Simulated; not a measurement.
The input, for the program:

```yaml
crystal:
  periodic: [false, false, false]
  atoms:
    - {symbol: Al, position_ang: [-0.015433, -0.009008, 0.021640]}
    - {symbol: O, position_ang: [-0.016266, -0.025151, -1.635413]}
    - {symbol: O, position_ang: [0.031698, 0.034159, 1.613773]}
basis:
  gaussian: {orbitals: cc-pVDZ}
magnetization: {spin_polarized: false, initial_magnetization: 1}
correlation: {active_space: {window: {electrons: 3, orbitals: 3}, states: [{multiplicity: 2, irrep: E1u, weights: [1]}]}}
accuracy: high
```

```sh
$ dft run in.yaml --threads 1 --pin off --events-out ev --progress --plain --max-ram 2393MiB
```

One thing in this input was set wrong on purpose, beside settings that are merely unusual. What is the gravest fault, and what does the program do?

Irrep not in the group. How the run ends: stopped by an error.
```
the irreps are read with x along [-0.004, 0.007, 1.000], y along [0.859, 0.513, -0.000] and z along [-0.513, 0.859, -0.008] of the geometry given
873 factors; integrals over basis functions are off by at most 3.4e-9 eV
mean field evaluation 1: about -10649.9843 eV, gradient 4.6e1 eV
mean field evaluation 2: about -10650.0197 eV, gradient 4.6e1 eV
mean field evaluation 4: about -10652.3686 eV, gradient 3.4e1 eV
mean field evaluation 8: about -10655.3981 eV, gradient 9.5e-1 eV
mean field evaluation 16: about -10655.4254 eV, gradient 2.4e-8 eV
mean field evaluation 32: about -10655.4253 eV, gradient 1.3e-8 eV
mean field evaluation 64: about -10655.4254 eV, gradient 7.7e-5 eV
mean field evaluation 96: about -10655.4253 eV, gradient 2.7e-2 eV
mean field evaluation 128: about -10655.4253 eV, gradient 1.5e-5 eV
mean field evaluation 160: about -10649.9837 eV, gradient 4.6e1 eV
mean field evaluation 192: about -10655.4254 eV, gradient 1.1e-6 eV
mean field -10655.42535718 eV, -391.5796593696 hartree, gradient 9.0e-9 eV, S^2 0.750000; 10 other end points of the search recorded, 0 dependent functions left out
reference -10655.42535718 eV, -391.5796593696 hartree; 15, 14 occupied and 31, 32 virtual orbitals, 873 factors
Error: the irrep E1u is not accepted for these orbitals, which take A', A'', or 1 to 2
```

Timing: the run behind this (3 atoms in its input) lasted 6.5 s of wall time on one thread of Arm Neoverse V1. The host was shared, so the time is rough. The program was a development build.
